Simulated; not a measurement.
Steps of a relaxation of C3H5FO (`C=C(F)OC`) with RKS PBE-D4/def2-SVP.

```sh
$ dft run in.yaml --threads 4 --pin off --events-out ev --progress --plain --max-ram 10444MiB
```

```yaml
crystal:
  periodic: [false, false, false]
  atoms:
    - {symbol: C, position_ang: [-0.846800, 0.181200, -1.706400]}
    - {symbol: C, position_ang: [-0.473900, -0.105000, -0.499000]}
    - {symbol: F, position_ang: [-1.198300, -1.027600, 0.182900]}
    - {symbol: O, position_ang: [0.725400, 0.503700, 0.031500]}
    - {symbol: C, position_ang: [0.922600, -0.011900, 1.322800]}
    - {symbol: H, position_ang: [-0.368000, 0.980300, -2.311300]}
    - {symbol: H, position_ang: [-1.750600, -0.240800, -2.131900]}
    - {symbol: H, position_ang: [1.855100, 0.514800, 1.710300]}
    - {symbol: H, position_ang: [1.122700, -1.064900, 1.357800]}
    - {symbol: H, position_ang: [0.095000, 0.219000, 2.046300]}
basis:
  gaussian: {orbitals: def2-SVP}
hamiltonian: {xc: pbe, dispersion: d4}
relax: {f_tol: 0.03, max_steps: 200}
```

Positions (Å) and forces (eV/Å) along the path, 6 of 6 steps:

```xyz
10
step=1 energy=-7940.0168 eV
C    -0.847    0.181   -1.706   -0.742    1.615   -3.169
C    -0.474   -0.105   -0.499    2.004    0.448    1.280
F    -1.198   -1.028    0.183    1.204    0.588    0.703
O     0.725    0.504    0.032   -3.202   -2.138   -0.192
C     0.923   -0.012    1.323    1.420    2.069    1.717
H    -0.368    0.980   -2.311    0.104   -0.406    0.376
H    -1.751   -0.241   -2.132   -0.372   -0.343   -0.060
H     1.855    0.515    1.710   -0.717   -0.428   -0.193
H     1.123   -1.065    1.358    0.150   -1.373   -0.135
H     0.095    0.219    2.046    0.153   -0.032   -0.327
10
step=2 energy=-7940.4770 eV
C    -0.904    0.237   -1.750    0.134    0.344   -0.997
C    -0.475   -0.109   -0.536    1.090    0.808    0.714
F    -1.155   -1.008    0.205    0.521    0.281    0.154
O     0.653    0.474    0.066   -1.685   -1.218   -0.455
C     0.947   -0.009    1.371    0.317    0.537    0.542
H    -0.336    0.947   -2.382   -0.112   -0.160    0.381
H    -1.795   -0.226   -2.185   -0.075   -0.107    0.114
H     1.856    0.536    1.725   -0.279   -0.110   -0.241
H     1.166   -1.087    1.391    0.039   -0.355   -0.070
H     0.126    0.195    2.099    0.049   -0.020   -0.143
10
step=3 energy=-7940.5702 eV
C    -0.886    0.231   -1.773   -0.122    0.080    0.067
C    -0.481   -0.076   -0.524   -0.149   -0.275   -0.568
F    -1.103   -0.993    0.236   -0.320   -0.145   -0.026
O     0.602    0.424    0.062    0.557    0.379    0.351
C     0.937   -0.016    1.377    0.015   -0.104    0.048
H    -0.345    0.997   -2.349   -0.027   -0.138    0.104
H    -1.771   -0.257   -2.203    0.055    0.039    0.092
H     1.853    0.533    1.659    0.016    0.017   -0.032
H     1.142   -1.112    1.410   -0.035    0.160   -0.020
H     0.134    0.218    2.108    0.010   -0.013   -0.015
10
step=4 energy=-7940.5848 eV
C    -0.888    0.231   -1.773   -0.029   -0.014   -0.009
C    -0.464   -0.105   -0.542   -0.041    0.183    0.014
F    -1.123   -0.999    0.221   -0.021   -0.084   -0.031
O     0.615    0.422    0.064    0.005   -0.024   -0.048
C     0.940   -0.013    1.381    0.028   -0.028    0.026
H    -0.337    0.984   -2.348    0.027   -0.028    0.010
H    -1.792   -0.230   -2.188    0.034   -0.019    0.038
H     1.848    0.548    1.667   -0.002   -0.003   -0.001
H     1.157   -1.102    1.415   -0.003    0.019    0.010
H     0.128    0.212    2.105    0.002   -0.002   -0.007
10
step=5 energy=-7940.5862 eV
C    -0.893    0.238   -1.770   -0.011    0.008   -0.036
C    -0.475   -0.091   -0.536    0.119    0.008    0.012
F    -1.124   -1.004    0.214   -0.013    0.019    0.013
O     0.612    0.428    0.067   -0.096   -0.037   -0.034
C     0.941   -0.013    1.382    0.006    0.010    0.013
H    -0.330    0.975   -2.353   -0.002    0.013    0.015
H    -1.787   -0.237   -2.189    0.003   -0.010    0.024
H     1.851    0.546    1.666   -0.006   -0.002   -0.003
H     1.156   -1.102    1.412    0.000   -0.011   -0.002
H     0.132    0.210    2.109    0.001    0.001   -0.002
10
step=6 energy=-7940.5866 eV
C    -0.891    0.237   -1.771   -0.006    0.004   -0.018
C    -0.472   -0.094   -0.538    0.027    0.016   -0.002
F    -1.124   -1.002    0.215   -0.014   -0.009    0.002
O     0.612    0.426    0.066   -0.008   -0.006    0.001
C     0.941   -0.014    1.382    0.002   -0.001    0.003
H    -0.332    0.979   -2.351    0.001    0.001    0.004
H    -1.787   -0.238   -2.187    0.000   -0.007    0.013
H     1.850    0.546    1.665    0.000    0.000   -0.001
H     1.156   -1.103    1.413   -0.001    0.001   -0.001
H     0.131    0.211    2.108    0.000    0.001   -0.001
```

It took 6 s on 4 threads of an Intel Xeon Platinum 8259CL on a shared host, with 0.15 GiB of host memory at the peak.
